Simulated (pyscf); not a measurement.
# Four-centre exchange: `[SH2]` + `[CH]#[CH]` -> `[CH]#[C][SH]` + `[H][H]`

Gas phase, singlet surface, charge 0. Bonds broken: S1–H2, C4–H6. Bonds formed: S1–C4, H2–H6. Single points on ωB97X-D3(BJ)/def2-SVP structures (PySCF, gas phase).

Transition state (Å):

```xyz
7

S      1.5119     0.3959    -0.6066
H     -0.0358     0.8324    -1.1058
H      1.8511     1.6199    -0.1387
C      0.0187     0.1421     0.3514
C     -0.1275    -0.3776     1.5345
H     -0.8646     0.5696    -0.4112
H     -1.1178    -0.4614     2.0024
```

One imaginary mode, 1797i cm⁻¹; descent along it reached the two sides named.

| bond | change | reactant side (Å) | saddle | product side |
|---|---|---|---|---|
| S1–H2 | breaks | 1.347 | 1.684 | 3.1 |
| C4–H6 | breaks | 1.079 | 1.243 | 4.4 |
| S1–C4 | forms | 3.7 | 1.792 | 1.702 |
| H2–H6 | forms | 2.7 | 1.113 | 0.761 |

Electronic energies relative to the separated reactants (kJ/mol):

```json
[
 {"level": "ωB97X-D3(BJ)/def2-TZVP", "barrier": "413.5", "reaction energy": "+55.4", "reverse barrier": "358.2"},
 {"level": "PBE/def2-TZVP", "barrier": "333.0", "reaction energy": "+46.6", "reverse barrier": "286.4"},
 {"level": "r²SCAN/def2-TZVP", "barrier": "359.4", "reaction energy": "+50.0", "reverse barrier": "309.4"},
 {"level": "B3LYP-D3(BJ)/def2-TZVP", "barrier": "389.3", "reaction energy": "+53.8", "reverse barrier": "335.4"},
 {"level": "PBE0-D3(BJ)/def2-TZVP", "barrier": "367.7", "reaction energy": "+52.0", "reverse barrier": "315.7"},
 {"level": "M06-2X/def2-TZVP", "barrier": "414.7", "reaction energy": "+52.9", "reverse barrier": "361.8"},
 {"level": "ωB97M-D3(BJ)/def2-TZVP", "barrier": "414.1", "reaction energy": "+62.3", "reverse barrier": "351.8"},
 {"level": "HF/def2-TZVP", "barrier": "534.0", "reaction energy": "+82.1", "reverse barrier": "451.9"}
]
```

With ωB97M-D3(BJ)/def2-TZVP energies and thermal terms (ideal gas, 1 atm, RRHO with modes under 100 cm⁻¹ raised to 100, one conformer, R ln 2 for chiral ones without a mode under 150 cm⁻¹), in kJ/mol:

| T (K) | ΔH‡ | ΔG‡ | ΔH | ΔG |
|---|---|---|---|---|
| 298 | 398.4 | 433.7 | +51.1 | +54.8 |
| 600 | 398.8 | 469.5 | +54.5 | +57.1 |
| 900 | 401.4 | 504.3 | +57.1 | +57.8 |
| 1200 | 404.6 | 538.1 | +58.8 | +57.8 |

The same reactants have a lower exit, to H₂C=CH–SH (barrier +234.4 kJ/mol at ωB97M-D3(BJ)/def2-TZVP, against +414.1 kJ/mol here). This is the saddle that the search found; another between the same sides may lie lower.
